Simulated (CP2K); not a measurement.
# AM1 run of PNH4 (SMILES N=[PH3]), part 2 of 2

CP2K 2026.2. The steps go on from the part before.

## 3. The triplet, same level

File run.inp:

```
&GLOBAL
   PROJECT_NAME run
   RUN_TYPE ENERGY
   PRINT_LEVEL MEDIUM
&END GLOBAL

&FORCE_EVAL
   METHOD QS
   &DFT
      CHARGE 0
      MULTIPLICITY 3
      UKS T
      &QS
         METHOD AM1
         EPS_DEFAULT 1.0E-10
         &SE
            &COULOMB
               CUTOFF [angstrom] 50
               RC_RANGE [angstrom] 0
            &END COULOMB
            &EXCHANGE
               CUTOFF [angstrom] 50
               RC_RANGE [angstrom] 0
            &END EXCHANGE
         &END SE
      &END QS
      ! isolated system
      &POISSON
         PERIODIC NONE
         POISSON_SOLVER ANALYTIC
      &END POISSON
      &SCF
         SCF_GUESS ATOMIC
         EPS_SCF 1.0E-06
         MAX_SCF 80
         ADDED_MOS 8
         &DIAGONALIZATION
            ALGORITHM STANDARD
         &END DIAGONALIZATION
         &MIXING
            METHOD DIRECT_P_MIXING
            ALPHA 0.4
         &END MIXING
      &END SCF
      &PRINT
         &MOMENTS
            PERIODIC F
            REFERENCE COM
            MAX_MOMENT 1
         &END MOMENTS
         &MO ON
            ENERGIES T
            OCCUPATION_NUMBERS T
            NDIGITS 6
            &EACH
               QS_SCF 0
            &END EACH
            ADD_LAST NUMERIC
         &END MO
         &HIRSHFELD OFF
         &END HIRSHFELD
      &END PRINT
   &END DFT
   &SUBSYS
      &CELL
         ABC [angstrom] 18.3 18.8 18
         PERIODIC NONE
      &END CELL
      &COORD
         N      9.896660     8.819240     9.993210
         P      9.125440     9.756900     9.043570
         H     10.317470     8.012580     9.558860
         H      7.982530     9.352280     8.343840
         H      9.747490    10.462680     8.006790
         H      8.623660    10.787420     9.804390
      &END COORD
   &END SUBSYS
&END FORCE_EVAL
```

Launch:

```bash
OMP_NUM_THREADS=1 cp2k.psmp -i run.inp > run.out 2>&1
```

The program printed:

```text
CP2K| version string:                                       CP2K version 2026.2
 CP2K| Input file name                                                   run.inp

 GLOBAL| Basis set file name                                           BASIS_SET
 GLOBAL| Potential file name                                           POTENTIAL
 GLOBAL| Coordinate file name                                      __STD_INPUT__
 GLOBAL| Method name                                                        CP2K
 GLOBAL| Project name                                                        run
 GLOBAL| Run type                                                         ENERGY
 GLOBAL| FFT library                                                       FFTW3
 GLOBAL| Diagonalization library                                       ScaLAPACK
 GLOBAL| Global print level                                               MEDIUM
 GLOBAL| Total number of message passing processes                             1
 GLOBAL| Number of threads for this process                                    1
 GLOBAL| CPU model name                                                  UNKNOWN

 CELL| Volume [angstrom^3]:                                          6192.720000
 CELL| Vector a [angstrom]:      18.300     0.000     0.000   |a| =    18.300000
 CELL| Vector b [angstrom]:       0.000    18.800     0.000   |b| =    18.800000
 CELL| Vector c [angstrom]:       0.000     0.000    18.000   |c| =    18.000000
 CELL| Angle (b,c), alpha [degree]:                                    90.000000
 CELL| Angle (a,c), beta  [degree]:                                    90.000000
 CELL| Angle (a,b), gamma [degree]:                                    90.000000
 CELL| Numerically orthorhombic:                                             YES
 CELL| Periodicity                                                          NONE

 GENERATE|  Preliminary Number of Bonds generated:                             0
 GENERATE|  Achieved consistency in connectivity generation.

                                   2008 - 2015

 SEMIEMPIRICAL|                             Coulomb Integral cutoff/taper values
 SEMIEMPIRICAL| Cutoff [a.u.]                                             94.486
 SEMIEMPIRICAL| Taper  [a.u.]                                             94.486
 SEMIEMPIRICAL| Range  [a.u.]                                              0.000

 SEMIEMPIRICAL|                            Exchange Integral cutoff/taper values
 SEMIEMPIRICAL| Cutoff [a.u.]                                             94.486
 SEMIEMPIRICAL| Taper  [a.u.]                                             94.486
 SEMIEMPIRICAL| Range  [a.u.]                                              0.000

 *** WARNING in qs_environment.F:2191 :: More ADDED_MOs requested for beta ***
 *** spin than available.                                                  ***

 *** WARNING in qs_environment.F:2210 :: More added MOs requested than     ***
 *** available. The full set of unoccupied MOs will be used. Use           ***
 *** 'ADDED_MOS -1' to always use all available MOs and to get rid of this ***
 *** warning.                                                              ***

 ATOMIC KIND INFORMATION

  1. Atomic kind: N                                     Number of atoms:       1

     Orbital Basis Set                                           Nitrogen_STO-6G

       Number of orbital shell sets:                                           2
       Number of orbital shells:                                               2
       Number of primitive Cartesian functions:                               12
       Number of Cartesian basis functions:                                    4
       Number of spherical basis functions:                                    4
       Norm type:                                                              2

     AE Potential information for                                       Nitrogen
       Gaussian exponent of the core charge distribution:               3.555556
       Electronic configuration (s p d ...):                       2   3   0   0

  2. Atomic kind: P                                     Number of atoms:       1

     Orbital Basis Set                                         Phosphorus_STO-6G

       Number of orbital shell sets:                                           2
       Number of orbital shells:                                               2
       Number of primitive Cartesian functions:                               12
       Number of Cartesian basis functions:                                    4
       Number of spherical basis functions:                                    4
       Norm type:                                                              2

     AE Potential information for                                     Phosphorus
       Gaussian exponent of the core charge distribution:               1.779993
       Electronic configuration (s p d ...):                       2   3   0   0

  3. Atomic kind: H                                     Number of atoms:       4

     Orbital Basis Set                                           Hydrogen_STO-6G

       Number of orbital shell sets:                                           1
       Number of orbital shells:                                               1
       Number of primitive Cartesian functions:                                6
       Number of Cartesian basis functions:                                    1
       Number of spherical basis functions:                                    1
       Norm type:                                                              2

     AE Potential information for                                       Hydrogen
       Gaussian exponent of the core charge distribution:              12.500000
       Electronic configuration (s p d ...):                       1   0   0   0

 MOLECULE KIND INFORMATION

 All atoms are their own molecule, skipping detailed information

 TOTAL NUMBERS AND MAXIMUM NUMBERS

  Total number of            - Atomic kinds:                                   3
                             - Atoms:                                          6
                             - Shell sets:                                     8
                             - Shells:                                         8
                             - Primitive Cartesian functions:                 48
                             - Cartesian basis functions:                     12
                             - Spherical basis functions:                     12

  Maximum angular momentum of the orbital basis functions:                     1

 MODULE QUICKSTEP: ATOMIC COORDINATES IN ANGSTROM

   Atom Kind Element         X             Y             Z       Z(eff)     Mass
      1    1 N     7      9.896660      8.819240      9.993210   5.0000  14.0067
      2    2 P    15      9.125440      9.756900      9.043570   5.0000  30.9738
      3    3 H     1     10.317470      8.012580      9.558860   1.0000   1.0079
      4    3 H     1      7.982530      9.352280      8.343840   1.0000   1.0079
      5    3 H     1      9.747490     10.462680      8.006790   1.0000   1.0079
      6    3 H     1      8.623660     10.787420      9.804390   1.0000   1.0079

 SCF PARAMETERS         Density guess:                                    ATOMIC
                        --------------------------------------------------------
                        max_scf:                                              80
                        max_scf_history:                                       0
                        max_diis:                                              4
                        --------------------------------------------------------
                        eps_scf:                                        1.00E-06
                        eps_scf_history:                                0.00E+00
                        eps_diis:                                       1.00E-01
                        eps_eigval:                                     1.00E-05
                        --------------------------------------------------------
                        level_shift [a.u.]:                             0.000000
                        added MOs                                         4    6
                        --------------------------------------------------------
                        Mixing method:                           DIRECT_P_MIXING
                        --------------------------------------------------------
                        No outer SCF

 PW_GRID| Information for grid number                                          1
 PW_GRID| Cutoff [a.u.]                                                      1.0
 PW_GRID| spherical cutoff:                                                   NO
 PW_GRID|   Bounds   1             -7       7                Points:          15
 PW_GRID|   Bounds   2             -7       7                Points:          15
 PW_GRID|   Bounds   3             -7       7                Points:          15
 PW_GRID| Volume element (a.u.^3)   12.38         Volume (a.u.^3)     41790.5465
 PW_GRID| Grid span                                                    FULLSPACE

 POISSON| Solver                                                        ANALYTIC
 POISSON| Periodicity                                                       NONE

 Extrapolation method: initial_guess

 Spin 1

 Number of electrons:                                                          8
 Number of occupied orbitals:                                                  8
 Number of molecular orbitals:                                                12

 Spin 2

 Number of electrons:                                                          6
 Number of occupied orbitals:                                                  6
 Number of molecular orbitals:                                                12

 Number of orbital functions:                                                 12
 Number of independent orbital functions:                                     12

 SCF WAVEFUNCTION OPTIMIZATION

  Step     Update method      Time    Convergence         Total energy    Change
  ------------------------------------------------------------------------------
     1 P_Mix/Diag. 0.40E+00    0.0     0.37287654       -11.1373481308 -1.11E+01
     2 P_Mix/Diag. 0.40E+00    0.0     0.24649196       -12.1271188109 -9.90E-01
     3 P_Mix/Diag. 0.40E+00    0.0     0.19243476       -12.8625073883 -7.35E-01
     4 P_Mix/Diag. 0.40E+00    0.0     0.13815270       -13.3604358160 -4.98E-01
     5 P_Mix/Diag. 0.40E+00    0.0     0.09697716       -13.6816319768 -3.21E-01
     6 DIIS/Diag.  0.52E-02    0.0     0.10283625       -13.8834498928 -2.02E-01
     7 P_Mix/Diag. 0.40E+00    0.0     0.00924547       -14.2063985681 -3.23E-01
     8 DIIS/Diag.  0.10E-02    0.0     0.01149310       -14.2065147731 -1.16E-04
     9 DIIS/Diag.  0.24E-02    0.0     0.00656939       -14.2069780156 -4.63E-04
    10 DIIS/Diag.  0.29E-02    0.0     0.01692610       -14.2067512905  2.27E-04
    11 DIIS/Diag.  0.14E-02    0.0     0.03672426       -14.2072637610 -5.12E-04
    12 DIIS/Diag.  0.39E-02    0.0     0.05630757       -14.2058829911  1.38E-03
    13 DIIS/Diag.  0.82E-04    0.0     0.00030834       -14.2074572389 -1.57E-03
    14 DIIS/Diag.  0.40E-04    0.0     0.00028243       -14.2074575607 -3.22E-07
    15 DIIS/Diag.  0.26E-04    0.0     0.00015858       -14.2074577137 -1.53E-07
    16 DIIS/Diag.  0.14E-04    0.0     0.00011891       -14.2074577493 -3.56E-08
    17 DIIS/Diag.  0.27E-05    0.0     0.00001543       -14.2074577592 -9.95E-09
    18 DIIS/Diag.  0.16E-05    0.0     0.00001225       -14.2074577596 -3.60E-10
    19 DIIS/Diag.  0.59E-06    0.0     0.00000246       -14.2074577597 -1.58E-10
    20 DIIS/Diag.  0.37E-06    0.0     0.00000183       -14.2074577598 -1.30E-11
    21 DIIS/Diag.  0.22E-06    0.0     0.00000078       -14.2074577598 -5.44E-12

  *** SCF run converged in    21 steps ***

  Core-core repulsion energy [eV]:                            512.50860852724998
  Core Hamiltonian energy [eV]:                              -584.15925588291611
  Two-electron integral energy [eV]:                         -629.90787874221849
  Electronic energy [eV]:                                    -899.11319525402519

  Total energy [eV]:                                         -386.60458672677538

  Atomic reference energy [eV]:                               389.64488050883705
  Heat of formation [kcal/mol]:                                70.11084573912785

 MO| ALPHA EIGENVALUES AND OCCUPATION NUMBERS
 MO|
 MO|  Index      Eigenvalue [a.u.]        Eigenvalue [eV]             Occupation
 MO|      1              -1.210271             -32.933152               1.000000
 MO|      2              -0.745997             -20.299601               1.000000
 MO|      3              -0.611814             -16.648318               1.000000
 MO|      4              -0.533226             -14.509810               1.000000
 MO|      5              -0.511274             -13.912462               1.000000
 MO|      6              -0.433222             -11.788560               1.000000
 MO|      7              -0.421788             -11.477434               1.000000
 MO|      8              -0.277488              -7.550823               1.000000
 MO|      9               0.053927               1.467427               0.000000
 MO|     10               0.062651               1.704829               0.000000
 MO|     11               0.086264               2.347365               0.000000
 MO|     12               0.178965               4.869875               0.000000
 MO| Sum:                                                               8.000000
 MO| E(Fermi):           -0.277488 a.u.         -7.550823 eV
 MO| Band gap:            0.331415 a.u.          9.018250 eV

 MO| BETA EIGENVALUES AND OCCUPATION NUMBERS
 MO|
 MO|  Index      Eigenvalue [a.u.]        Eigenvalue [eV]             Occupation
 MO|      1              -1.109685             -30.196073               1.000000
 MO|      2              -0.711130             -19.350821               1.000000
 MO|      3              -0.585748             -15.939021               1.000000
 MO|      4              -0.487672             -13.270237               1.000000
 MO|      5              -0.468389             -12.745508               1.000000
 MO|      6              -0.395122             -10.751806               1.000000
 MO|      7              -0.009631              -0.262076               0.000000
 MO|      8               0.051019               1.388308               0.000000
 MO|      9               0.092954               2.529402               0.000000
 MO|     10               0.120645               3.282919               0.000000
 MO|     11               0.145241               3.952218               0.000000
 MO|     12               0.202888               5.520869               0.000000
 MO| Sum:                                                               6.000000
 MO| E(Fermi):           -0.395122 a.u.        -10.751806 eV
 MO| Band gap:            0.385490 a.u.         10.489730 eV

 POPULATION ANALYSIS

 # Atom  Element  Kind  Atomic population (alpha,beta)   Net charge  Spin moment
      1     N        1           3.330035     2.142432    -0.472467     1.187604
      2     P        2           2.076197     1.955564     0.968238     0.120633
      3     H        3           0.405259     0.447112     0.147629    -0.041853
      4     H        3           0.768337     0.456421    -0.224758     0.311915
      5     H        3           0.768379     0.455989    -0.224367     0.312390
      6     H        3           0.651793     0.542482    -0.194275     0.109311
 # Total charge and spin         8.000000     6.000000    -0.000000

 SE_DIPOLE| Dipole type                                             non-periodic
 SE_DIPOLE| Moment [a.u.]          -0.06339070       0.23448288       0.42974530
 SE_DIPOLE| Moment [Debye]         -0.16112308       0.59599598       1.09230350
 SE_DIPOLE| Derivative [a.u.]       0.00000000       0.00000000       0.00000000

 ENERGY| Total FORCE_EVAL ( QS ) energy [hartree]            -14.207457759765020

 MEMORY| Estimated peak process memory [MiB]                                 138

 -------------------------------------------------------------------------------
 ----                             MULTIGRID INFO                            ----
 -------------------------------------------------------------------------------
 total grid count     :           930              cutoff [a.u.]            1.00

 -------------------------------------------------------------------------------
 -                                                                             -
 -                                T I M I N G                                  -
 -                                                                             -
 -------------------------------------------------------------------------------
 SUBROUTINE                       CALLS  ASD         SELF TIME        TOTAL TIME
                                MAXIMUM       AVERAGE  MAXIMUM  AVERAGE  MAXIMUM
 CP2K                                 1  1.0    0.003    0.003    0.070    0.070
 qs_energies                          1  2.0    0.000    0.000    0.061    0.061
 scf_env_do_scf                       1  3.0    0.000    0.000    0.059    0.059
 scf_env_do_scf_inner_loop           21  4.0    0.001    0.001    0.059    0.059
 qs_scf_new_mos                      21  5.0    0.000    0.000    0.043    0.043
 calculate_dm_sparse                 42  6.0    0.000    0.000    0.029    0.029
 cp_dbcsr_plus_fm_fm_t               42  7.0    0.000    0.000    0.029    0.029
 dbcsr_multiply_generic              42  8.0    0.001    0.001    0.022    0.022
 qs_ks_update_qs_env                 21  5.0    0.000    0.000    0.012    0.012
 make_m2s                            84  9.0    0.001    0.001    0.011    0.011
 rebuild_ks_matrix                   21  6.0    0.000    0.000    0.011    0.011
 build_se_fock_matrix                21  7.0    0.000    0.000    0.011    0.011
 build_fock_matrix_coulomb           21  8.0    0.001    0.001    0.009    0.009
 dbcsr_finalize                     733 10.2    0.002    0.002    0.007    0.007
 dbcsr_complete_redistribute        126  8.3    0.003    0.003    0.006    0.006
 -------------------------------------------------------------------------------

 -------------------------------------------------------------------------------
```

Run time: 0.44 s. Hardware: 1 thread of Arm Neoverse N1, shared host; peak memory 0.14 GiB.

## 4. Results

What follows sums up all 2 parts.

At AM1:

| quantity | value |
| --- | --- |
| singlet: total energy | -14.24724 Eh |
| singlet: dipole moment | 3.29 D |
| singlet: HOMO energy | -9.34 eV |
| singlet: LUMO energy | 0.03 eV |
| singlet: HOMO–LUMO gap | 9.37 eV |
| singlet: heat of formation | 45.1 kcal/mol |
| triplet: total energy | -14.20746 Eh |
| triplet: dipole moment | 1.25 D |
| triplet: HOMO energy (highest over α and β) | -7.55 eV |
| triplet: LUMO energy (lowest over α and β) | -0.26 eV |
| triplet: heat of formation | 70.1 kcal/mol |
| vertical energy of the triplet above the singlet | 1.082 eV |

At this shape the triplet lies 1.08 eV (104 kJ/mol) above the singlet.
